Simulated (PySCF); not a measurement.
Molfile (atoms numbered from 1):
```
C3H7F
     RDKit          3D

 11 10  0  0  0  0  0  0  0  0999 V2000
   -1.2306    0.0018    0.4400 C   0  0  0  0  0  0  0  0  0  0  0  0
   -0.0145   -0.5316   -0.3054 C   0  0  0  0  0  0  0  0  0  0  0  0
    1.1643    0.4215   -0.1754 C   0  0  0  0  0  0  0  0  0  0  0  0
    2.2554   -0.0688   -0.8535 F   0  0  0  0  0  0  0  0  0  0  0  0
   -1.0100    0.1198    1.4984 H   0  0  0  0  0  0  0  0  0  0  0  0
   -2.0662   -0.6852    0.3381 H   0  0  0  0  0  0  0  0  0  0  0  0
   -1.5294    0.9691    0.0428 H   0  0  0  0  0  0  0  0  0  0  0  0
    0.2742   -1.5059    0.0939 H   0  0  0  0  0  0  0  0  0  0  0  0
   -0.2484   -0.6601   -1.3640 H   0  0  0  0  0  0  0  0  0  0  0  0
    1.4717    0.5408    0.8691 H   0  0  0  0  0  0  0  0  0  0  0  0
    0.9389    1.4013   -0.6100 H   0  0  0  0  0  0  0  0  0  0  0  0
  1  2  1  0
  2  3  1  0
  3  4  1  0
  1  5  1  0
  1  6  1  0
  1  7  1  0
  2  8  1  0
  2  9  1  0
  3 10  1  0
  3 11  1  0
M  END
```

Geometry: GFN2-xTB; GIAO shifts from PySCF 2.14.0 with density-fitted response routines, gas phase, non-relativistic, averaged over equivalent atoms.

At PBE0/pcSseg-1 (103 basis functions, 5.2 s wall time on 1 thread of an Arm Neoverse V2, shared host):
| atoms | δ (ppm) |
| --- | --- |
| C3 | 88.9 |
| C2 | 28.1 |
| C1 | 9.6 |
| F4 | -241.6 |
| H10/H11 | 4.63 |
| H8/H9 | 1.84 |
| H5/H6/H7 | 0.86 |

Chemical shifts δ = σref − σ; TMS for 13C (186.93 ppm), 1H (31.72 ppm); CFCl3 for 19F (170.95 ppm), all at this level.

Question: Estimate the result of repeating the calculation with PBE0/Sadlej pVTZ.

Answer: 
| atoms | δ at PBE0/Sadlej pVTZ | change |
| --- | --- | --- |
| C3 | 90.1 | +1.2 |
| C2 | 27.9 | -0.2 |
| C1 | 6.9 | -2.7 |
| F4 | -240.7 | +0.9 |
| H10/H11 | 4.56 | -0.07 |
| H8/H9 | 1.87 | +0.03 |
| H5/H6/H7 | 0.85 | -0.01 |

Chemical shifts δ = σref − σ; 13C (σref 197.36), 1H (σref 32.08) vs TMS; 19F (σref 175.20) vs CFCl3, all at this level.

The largest change is at C1 (methyl carbon). Cost: 159 basis functions, 6.8 s wall time on 1 thread of an AMD EPYC 9R45 96-Core, shared host. The order of the carbon signals is the same at both levels.

Unscaled 19F shifts against computed CFCl3 carry errors that often reach 10 to 50 ppm.
